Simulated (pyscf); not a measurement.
This saddle point was located with ωB97X-D3(BJ)/def2-SVP in PySCF.

```xyz
7

O      0.2276    -1.2175    -0.1367
Ga    -0.7968     0.1351     0.3924
H      0.4134    -1.8886     0.5280
H     -1.6317     0.7130    -1.0601
H     -1.5371     0.3354     1.7359
F      0.0303     1.8026    -0.2850
H     -0.8851     1.4146    -0.9327
```
Charge 0, spin multiplicity 1.

Surface: singlet, charge 0. Lowest wavenumbers (cm⁻¹): 1072i, 166, 244, 389, 510.

Which two sides does it connect, and which bonds change?

H₂O (SMILES O) + F–GaH₂ (SMILES [F][GaH2]) <-> HO–GaH–F (SMILES [OH][GaH][F]) + H₂ (SMILES [H][H]), read from left to right: H–O, Ga–H broken and Ga–O, H–H formed. It is no direct four-centre exchange, since fluorine relays the proton: at the saddle the H that comes from water has already left O and sits between F and the H that leaves Ga. At ωB97M-D3(BJ)/def2-TZVP it lies +15.8 kcal/mol from the left side and +26.8 kcal/mol from the right (each side as separated species at their lowest minima found). On the reactant side the descent ends in an adduct with a Ga–O, F–H contact (not fully relaxed), 3.5 kcal/mol under the separated species and 17.8 kcal/mol under the saddle at ωB97X-D3(BJ)/def2-TZVP. What is counted as formed (Ga–O) is already present as a longer contact in the reactant adduct; forming that adduct is a step of its own. At the saddle there is also a short Ga–H contact that neither side keeps. This is the saddle that the search found; another between the same sides may lie lower. Elements up to Kr have no core potential and no relativistic terms here.
